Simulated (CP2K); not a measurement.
# C2H4O2 (glycolaldehyde): PM6

Aim: the vertical electron affinity of C2H4O2 (glycolaldehyde) at PM6, from 2 runs. 

The calculation is run with CP2K 2026.2.

4 further runs of the same task are left out: 4 that didn't finish.

### Step 1. The structure to begin with

C2H4O2 has 8 atoms, charge 0, and is taken as a singlet. As SMILES, `O=CCO`. Geometry: relaxed at PBE0-D4/def2-TZVP. This is one conformer, not always the lowest.

Bond lengths: O1–C2 1.203 Å, C2–C3 1.497 Å, C3–O4 1.387 Å, C2–H5 1.108 Å, C3–H6 1.102 Å, C3–H7 1.102 Å, O4–H8 0.969 Å. Angles: O1–C2–C3 121.7°, C2–C3–O4 112.2°, O1–C2–H5 121.6°, C3–C2–H5 116.7°, C2–C3–H6 107.5°, C2–C3–H7 107.6°, O4–C3–H6 111.6°, O4–C3–H7 111.6°, C3–O4–H8 105.9°, H6–C3–H7 106.0°.

### Step 2. The energy at PM6

File qs.inp:

```
&GLOBAL
    PROJECT_NAME qs
    RUN_TYPE ENERGY
    PRINT_LEVEL MEDIUM
&END GLOBAL

&FORCE_EVAL
    METHOD QUICKSTEP
    &DFT
        &QS
            METHOD PM6
            EPS_DEFAULT 1.0E-10
            &SE
                &COULOMB
                    CUTOFF [angstrom] 50
                    RC_RANGE [angstrom] 0
                &END COULOMB
                &EXCHANGE
                    CUTOFF [angstrom] 50
                    RC_RANGE [angstrom] 0
                &END EXCHANGE
            &END SE
        &END QS
        &POISSON
            PERIODIC NONE
            POISSON_SOLVER ANALYTIC
        &END POISSON
        &SCF
            SCF_GUESS ATOMIC
            EPS_SCF 1.0E-06
            MAX_SCF 30
            &OT
                MINIMIZER DIIS
                PRECONDITIONER FULL_ALL
            &END OT
            &OUTER_SCF
                EPS_SCF 1.0E-06
                MAX_SCF 5
            &END OUTER_SCF
        &END SCF
        &PRINT
            &MOMENTS
                PERIODIC F
                REFERENCE COM
                MAX_MOMENT 1
            &END MOMENTS
            &MO_CUBES
                NLUMO 3
                NHOMO -1
                WRITE_CUBE F
            &END MO_CUBES
            &HIRSHFELD OFF
            &END HIRSHFELD
        &END PRINT
    &END DFT
    &SUBSYS
        &CELL
            ABC 12.5 12 12.7
            PERIODIC NONE
        &END CELL
        &COORD
            UNIT bohr
            O     -1.2801005    -0.3494104    -2.9817989
            C      0.3514891     0.5518000    -1.6811004
            C      0.4624160     0.0778567     1.1049229
            O     -1.4889152    -1.4686951     1.9227963
            H      1.8473963     1.7742639    -2.4865016
            H      2.3258749    -0.7504102     1.5270877
            H      0.4255663     1.9282765     2.0590456
            H     -2.4696831    -1.8717737     0.4301017
        &END COORD
        &TOPOLOGY
            &CENTER_COORDINATES
            &END CENTER_COORDINATES
        &END TOPOLOGY
    &END SUBSYS
&END FORCE_EVAL
```

The run is started by

```
$ OMP_NUM_THREADS=1 cp2k.psmp -i qs.inp -o qs.out
```

What it wrote:

```text
CP2K| version string:                                       CP2K version 2026.2
[...]
 GLOBAL| Method name                                                        CP2K
[...]
 GLOBAL| Run type                                                         ENERGY
[...]
                             - Atoms:                                          8
[...]
                             - Spherical basis functions:                     20
[...]
 Number of electrons:                                                         24
[...]
     1 OT DIIS     0.15E+00    0.0     0.59735042       -27.3788175394 -2.74E+01
[...]
    10 OT DIIS     0.15E+00    0.0     0.00000075       -32.4019714804 -1.41E-10
  *** SCF run converged in    10 steps ***
  Core-core repulsion energy [eV]:                           1555.77604499966628
  Core Hamiltonian energy [eV]:                             -1464.45141335912831
  Two-electron integral energy [eV]:                        -1946.05423060750127
  Electronic energy [eV]:                                   -2437.47852866287894
  Total energy [eV]:                                         -881.70248366321255
  Atomic reference energy [eV]:                               878.66928085249720
  Heat of formation [kcal/mol]:                               -69.94732404226406
[...]
 SE_DIPOLE| Moment [Debye]         -2.55058094      -1.83112897       0.11553869
 SE_DIPOLE| Derivative [a.u.]       0.00000000       0.00000000       0.00000000
 *** WARNING in qs_scf_post_se.F:140 :: Printing of MO cube files not ***
 *** implemented for Semi-Empirical method.                           ***
 ENERGY| Total FORCE_EVAL ( QS ) energy [hartree]            -32.401971480431548
[...]
```

Wall time 0.6 s (1 thread of Arm Neoverse V1, shared host).

### Step 3. The doublet anion at the same level

qs.inp, as its differences from that of step 2:

```diff
@@ -5,3 +5,2 @@
 &END GLOBAL
-
 &FORCE_EVAL
@@ -9,2 +8,5 @@
     &DFT
+        CHARGE -1
+        MULTIPLICITY 2
+        UNRESTRICTED_KOHN_SHAM T
         &QS
```

The run is started by

```
$ OMP_NUM_THREADS=1 cp2k.psmp qs.inp > qs.out
```

What it wrote:

```text
CP2K| version string:                                       CP2K version 2026.2
[...]
 GLOBAL| Method name                                                        CP2K
[...]
 GLOBAL| Run type                                                         ENERGY
[...]
                             - Atoms:                                          8
[...]
                             - Spherical basis functions:                     20
[...]
 Number of electrons:                                                         13
[...]
     1 OT DIIS     0.15E+00    0.0     0.29727655       -27.4264550673 -2.74E+01
[...]
     9 OT DIIS     0.15E+00    0.0     0.00000097       -32.4251895836 -1.90E-10
  *** SCF run converged in     9 steps ***
  Core-core repulsion energy [eV]:                           1555.77604499966628
  Core Hamiltonian energy [eV]:                             -1506.60809688534391
  Two-electron integral energy [eV]:                        -1863.00445698996941
  Electronic energy [eV]:                                   -2438.11032538032850
  Total energy [eV]:                                         -882.33428038066211
  Atomic reference energy [eV]:                               878.66928085249720
  Heat of formation [kcal/mol]:                               -84.51690361939301
[...]
 SE_DIPOLE| Moment [Debye]         -1.36273315      -0.36403891      -3.03235128
 SE_DIPOLE| Derivative [a.u.]       0.00000000       0.00000000       0.00000000
 *** WARNING in qs_scf_post_se.F:140 :: Printing of MO cube files not ***
 *** implemented for Semi-Empirical method.                           ***
 ENERGY| Total FORCE_EVAL ( QS ) energy [hartree]            -32.425189583589408
[...]
```

It took 0.89 s on 1 thread of Arm Neoverse V1, shared host.

### Step 4. What came out

At PM6:

| quantity | value |
| --- | --- |
| singlet C2H4O2: total energy | -32.40197 Eh |
| singlet C2H4O2: dipole moment | 3.14 D |
| singlet C2H4O2: heat of formation | -69.9 kcal/mol |
| doublet anion: total energy | -32.42519 Eh |
| doublet anion: heat of formation | -84.5 kcal/mol |
| vertical electron affinity (to the doublet anion) | 0.632 eV |

What this shows: At fixed nuclei the extra electron is bound by 0.63 eV (61.0 kJ/mol). A minimal valence basis can't be trusted even for the sign of an electron affinity.
